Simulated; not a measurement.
Program: an electronic-structure code.

Input:

```yaml
crystal:
  periodic: [false, false, false]
  atoms:
    - { symbol: Al, position_ang: [0.457367, 0.0, 0.108144] }
    - { symbol: Cl, position_ang: [0.821679, 0.0, 2.206778] }
    - { symbol: H, position_ang: [1.720978, 0.0, -0.838248] }
    - { symbol: H, position_ang: [-1.053024, 0.0, -0.352474] }
basis:
  gaussian: { orbitals: cc-pVDZ }
hamiltonian:
  xc: r2scanh
  dispersion: d4
neb:
  order_check: false
  images: 9
  f_tol: 0.05
  max_iterations: 8
  spring: { min: 2.0, max: 10.0 }
  final_atoms:
    - { symbol: Al, position_ang: [0.03951897, 0.0, -0.93831927] }
    - { symbol: Cl, position_ang: [1.71483783, 0.0, 1.96847603] }
    - { symbol: H, position_ang: [1.7623186, 0.0, 0.63997088] }
    - { symbol: H, position_ang: [-1.5696754, 0.0, -0.54592764] }
  initial_path: idpp
  optimiser: bfgs
```

Command:

```bash
$ dft run input.yaml --threads 1 --pin off --max-ram 2048MiB --backend cpu --events-out ev --progress --plain --runs-dir out
```

**Question.** Does this input run?

**Answer.** The program refused the input.

```
Error: YAML parse error: error: line 25 column 14: unknown variant `bfgs`, expected one of quadratic_models, fire, lbfgs
  --> <input>:25:14
   |
23 |     - { symbol: H, position_ang: [-1.5696754, 0.0, -0.54592764] }
24 |   initial_path: idpp
25 |   optimiser: bfgs
   |              ^ unknown variant `bfgs`, expected one of quadratic_models, fire, lbfgs
```

Run time: the r2SCANh-D4/cc-pVDZ path search behind this (4 atoms in its input) lasted 0.02 s of wall time on one thread of Intel Xeon 6975P-C (Granite Rapids). The host was shared, and the program was a development build.
